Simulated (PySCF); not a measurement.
**C2H2NOS+ (SMILES c1no[cH+]s1), step by step**

Aim: a geometry optimisation (SOGGA11/6-31++G**), then a single-point energy (CCSD(T)/pc-1), then the charge distribution (BP86/LANL08) of C2H2NOS+. 

Program for the calculation: PySCF 2.14.0.

1 further run of the same task is left out (for a faulty analytic Hessian).

## Step 1: The structure to begin with

C2H2NOS+: 7 atoms, total charge +1, spin state singlet. SMILES: `c1no[cH+]s1`. All atoms were displaced at random from a relaxed shape. The run starts from this shape.

Bond lengths: C1–N2 1.388 Å, N2–O3 1.338 Å, O3–C4 1.273 Å, C1–S5 1.743 Å, C4–S5 1.677 Å, C1–H6 0.878 Å, C4–H7 1.116 Å. Angles: C1–N2–O3 111.8°, N2–C1–S5 105.7°, N2–O3–C4 117.2°, O3–C4–S5 109.5°, C1–S5–C4 92.8°, N2–C1–H6 121.2°, S5–C1–H6 132.0°, O3–C4–H7 118.8°, S5–C4–H7 131.5°.

## Step 2: A geometry optimisation at SOGGA11/6-31++G(d,p) (density fitting with def2-universal-jkfit, spherical functions) (run 1)

File job.py:

```python
# c1no[cH+]s1
from pyscf import gto, dft
from pyscf.geomopt.geometric_solver import kernel as optimise

mol = gto.M(
    atom='''
C       -0.642038       0.827011       0.853585
N       -1.041920      -0.481765       0.618967
O       -0.359752      -1.036460      -0.389944
C        0.749011      -0.498889      -0.708613
S        0.842134       1.034291      -0.035700
H       -1.036302       1.321142       1.462642
H        1.430672      -1.043278      -1.404286
''',
    spin=0,
    basis='6-31++g**',
    charge=1,
    max_memory=1860,
    verbose=4,
)

mf = dft.RKS(mol)
mf.xc = 'sogga11'
mf = mf.density_fit(auxbasis='def2-universal-jkfit')
converged, mol_eq = optimise(mf, maxsteps=100)
print('converged:', converged)
print(mol_eq.tostring())

mf.reset(mol_eq)
mol = mol_eq
mf.kernel()
e_final = mf.e_tot
print(f'total energy: {e_final:.8f} hartree')
```

Run with:

```sh
$ OMP_NUM_THREADS=1 python job.py
```

Output:

```text
PySCF version 2.14.0

[... 155 lines left out ...]
converged SCF energy = -605.140656496972
[... 275 lines left out ...]
converged SCF energy = -605.210791519336
[... 349 lines left out ...]
converged SCF energy = -605.211372811524
[... 340 lines left out ...]
converged SCF energy = -605.211396069139
[... 169 lines left out ...]
converged SCF energy = -605.211396212007
total energy: -605.21139621 hartree
```

Run time: 3 min. Hardware: 1 thread of Arm Neoverse V1, shared host; peak memory 0.99 GiB.

The path in brief:

```csv
step,energy from the first frame kept (eV),largest force (eV/Å)
0,0.0000,18.9981
1,-1.5592,2.9310
2,-1.8367,1.4115
3,-1.9085,0.6276
4,-1.9217,0.3785
5,-1.9245,0.1344
6,-1.9248,0.0640
7,-1.9243,0.1183
8,-1.9241,0.1497
9,-1.9245,0.1044
10,-1.9248,0.0587
11,-1.9249,0.0195
12,-1.9249,0.0204
```

After the run. Bond lengths: C1–N2 1.290 Å, N2–O3 1.391 Å, O3–C4 1.296 Å, C1–S5 1.755 Å, C4–S5 1.683 Å, C1–H6 1.091 Å, C4–H7 1.093 Å. Angles: C1–N2–O3 109.0°, N2–C1–S5 115.7°, N2–O3–C4 114.4°, O3–C4–S5 114.7°, C1–S5–C4 86.1°, N2–C1–H6 121.8°, S5–C1–H6 122.6°, O3–C4–H7 118.2°, S5–C4–H7 127.1°.

## Step 3: The energy at CCSD(T)/pc-1 (run 3)

File input.xyz:

```xyz
7
C2H2NOS
C     -0.605473     0.635230     0.775093
N     -1.064616    -0.535043     0.487504
O     -0.203470    -1.150791    -0.414720
C      0.824703    -0.435670    -0.747780
S      0.895061     1.079038    -0.018508
H     -1.122406     1.300430     1.468614
H      1.542235    -0.861063    -1.453998
```

File run.py:

```python
from pyscf import gto, cc

system = gto.M(
    atom='input.xyz',
    charge=1,
    max_memory=1860,
    basis='pc-1',
    verbose=4,
)

hf = system.RHF()
hf.kernel()

mycc = cc.CCSD(hf)
mycc.kernel()
e_t = mycc.ccsd_t()
etot = mycc.e_tot + e_t
print('Final energy', etot)
```

Run with:

```sh
$ OMP_NUM_THREADS=1 python run.py
```

Output:

```text
PySCF version 2.14.0

[... 67 lines left out ...]
converged SCF energy = -603.292623524469
[... 11 lines left out ...]
Init t2, MP2 energy = -604.044811281217  E_corr(MP2) -0.752187756748542
[... 14 lines left out ...]
CCSD converged
[... 2 lines left out ...]
Final energy -604.0979033266055
```

Wall time 2.1 min (1 thread of Arm Neoverse V1, shared host); peak memory 0.64 GiB.

## Step 4: Energy and one-electron properties at BP86/LANL08 (density fitting with cc-pvqz-jkfit, core potential) (run 4)

File job.py:

```python
from pyscf import gto, dft

system = gto.M(
    atom='''
C       -0.605473       0.635230       0.775093
N       -1.064616      -0.535043       0.487504
O       -0.203470      -1.150791      -0.414720
C        0.824703      -0.435670      -0.747780
S        0.895061       1.079038      -0.018508
H       -1.122406       1.300430       1.468614
H        1.542235      -0.861063      -1.453998
''',
    spin=0,
    basis={'default': 'lanl08', 'C': '6-311g**', 'N': '6-311g**', 'O': '6-311g**', 'H': '6-311g**'},
    max_memory=1860,
    verbose=4,
    ecp={'S': 'lanl08'},
    charge=1,
)

mf = dft.RKS(system, xc='bp86')
mf = mf.density_fit(auxbasis='cc-pvqz-jkfit')
mf.kernel()

energy = mf.e_tot
print(f'total energy: {energy:.8f} hartree')
mf.analyze()
quad = mf.quad_moment()
```

Run with:

```sh
$ OMP_NUM_THREADS=1 python job.py
```

Output:

```text
PySCF version 2.14.0

[... 97 lines left out ...]
MO #6   energy= -1.09388906600755  occ= 2
[... 17 lines left out ...]
MO #24  energy= -0.099905317706213 occ= 0
[... 17 lines left out ...]
MO #42  energy= 0.45934511746152   occ= 0
[... 17 lines left out ...]
MO #60  energy= 1.48669758895539   occ= 0
[... 17 lines left out ...]
MO #78  energy= 2.79790250611027   occ= 0
[... 17 lines left out ...]
MO #96  energy= 49.0940917761254   occ= 0
[... 107 lines left out ...]
WARN: System has nonzero charge 1; the dipole moment is origin-dependent.
Location of origin: [0. 0. 0.]

Dipole moment(X, Y, Z, Debye):  2.62782,  2.14633, -0.50850
Traceless quadrupole moment (Debye*A):
```

Run time: 13 s. Hardware: 1 thread of Arm Neoverse V1, shared host; peak memory 0.39 GiB.

Atomic charges (e):

```csv
atom,Mulliken
C1,-0.265
N2,+0.062
O3,-0.021
C4,-0.166
S5,+0.842
H6,+0.272
H7,+0.276
```

## Step 5: Results

```
                                                  quantity          value
         run 1, SOGGA11/6-31++G**: total energy at the end  -605.21140 Eh
                     run 1, SOGGA11/6-31++G**: HOMO energy      -14.07 eV
                     run 1, SOGGA11/6-31++G**: LUMO energy       -9.68 eV
                   run 1, SOGGA11/6-31++G**: HOMO–LUMO gap        4.39 eV
                         run 3, CCSD(T)/pc-1: total energy  -604.09790 Eh
  run 3, CCSD(T)/pc-1: HOMO energy (Hartree–Fock orbitals)      -18.16 eV
  run 3, CCSD(T)/pc-1: LUMO energy (Hartree–Fock orbitals)       -4.85 eV
run 3, CCSD(T)/pc-1: HOMO–LUMO gap (Hartree–Fock orbitals)       13.30 eV
                   run 3, CCSD(T)/pc-1: correlation energy     -805.3 mEh
                       run 3, CCSD(T)/pc-1: (T) correction     -34.56 mEh
                        run 3, CCSD(T)/pc-1: T1 diagnostic          0.017
                          run 4, BP86/LANL08: total energy  -217.20248 Eh
                           run 4, BP86/LANL08: HOMO energy      -14.26 eV
                           run 4, BP86/LANL08: LUMO energy       -9.69 eV
                         run 4, BP86/LANL08: HOMO–LUMO gap        4.57 eV
```

In words: The optimisation (run 1, SOGGA11/6-31++G**) took 12 steps and changed the energy by -1.925 eV. Mulliken charges (run 1, SOGGA11/6-31++G**) run from -0.15 on N2 to +0.69 on S5; in a basis this large or diffuse they mean little. Mulliken charges (run 3, CCSD(T)/pc-1) of the mean-field density run from -0.33 on O3 to +0.37 on C4; they depend strongly on the basis. The triples (run 3, CCSD(T)/pc-1) make up 4.3 % of the correlation energy. Mulliken charges (run 4, BP86/LANL08) run from -0.26 on C1 to +0.84 on S5; they depend strongly on the basis.
